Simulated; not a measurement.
Input file:

```yaml
crystal:
  periodic: [false, false, false]
  atoms:
    - {symbol: Ge, position_ang: [0.002272, 0.001981, 0.257022]}
    - {symbol: C, position_ang: [-0.019733, -0.014163, -1.731860]}
    - {symbol: H, position_ang: [1.553486, 0.045190, 0.541750]}
    - {symbol: H, position_ang: [-0.719893, 1.242371, 0.811847]}
    - {symbol: H, position_ang: [-0.762207, -1.261561, 0.760357]}
basis:
  gaussian: {orbitals: cc-pVDZ}
magnetization: {spin_polarized: false, initial_magnetization: 1}
correlation: {active_space: {ras: {orbitals: [5, 1, 35], electrons: 11, max_holes: 2, max_particles: 2}, fixed_orbitals: true}}
accuracy: high
output: {forces: true}
```

```sh
$ dft run in.yaml --threads 1 --pin off --events-out ev --progress --plain --max-ram 2393MiB
```

Roughly how long does this take on 1 thread of Intel Xeon 6975P-C, shared host, and how much host memory?

7.5 s wall and 0.26 GiB.

```
1251 factors; integrals over basis functions are off by at most 4.4e-9 eV
mean field evaluation 1: about -57544.3226 eV, gradient 1.1e1 eV
mean field evaluation 2: about -57544.3316 eV, gradient 1.1e1 eV
mean field evaluation 4: about -57545.4321 eV, gradient 9.6e-1 eV
mean field evaluation 8: about -57545.4419 eV, gradient 1.3e-3 eV
mean field evaluation 16: about -57545.4196 eV, gradient 2.2e-1 eV
mean field evaluation 32: about -57545.4371 eV, gradient 1.1e-1 eV
mean field -57545.44194493 eV, -2114.7559857746 hartree, gradient 1.3e-8 eV, S^2 0.750000; 4 other end points of the search recorded, 0 dependent functions left out
reference -57545.44194493 eV, -2114.7559857746 hartree; 21, 20 occupied and 35, 36 virtual orbitals, 1251 factors
state -57551.03022493 eV, -2114.9613512767 hartree
the calculation of the forces begins
Total energy: -57551.03022493 eV, -2114.9613512767 hartree
Atom 0 at     0.002272     0.001981     0.257022 Å, force     0.066763    -0.140672     0.309340 eV/Å
Atom 1 at    -0.019733    -0.014163    -1.731860 Å, force     0.040787     0.008134    -0.626509 eV/Å
Atom 2 at     1.553486     0.045190     0.541750 Å, force    -0.610897    -0.124200     0.097966 eV/Å
Atom 3 at    -0.719893     1.242371     0.811847 Å, force     0.110452     0.061918     0.137184 eV/Å
Atom 4 at    -0.762207    -1.261561     0.760357 Å, force     0.392895     0.194820     0.082020 eV/Å
Dipole moment:     0.002917    -0.001126     0.341270 e Å
```

Natural occupations: 1.9769 1.9655 1.9643 1.9576 1.9453 0.9922 0.0368 0.0286 0.0203 0.0175 0.0160 0.0089 0.0077 0.0073 0.0061 0.0060 0.0058 0.0046 0.0042 0.0036 0.0032 0.0030 0.0029 0.0026.

Forces (eV/Å):
```
Ge   0.067 -0.141  0.309
C    0.041  0.008 -0.627
H   -0.611 -0.124  0.098
H    0.110  0.062  0.137
H    0.393  0.195  0.082
```
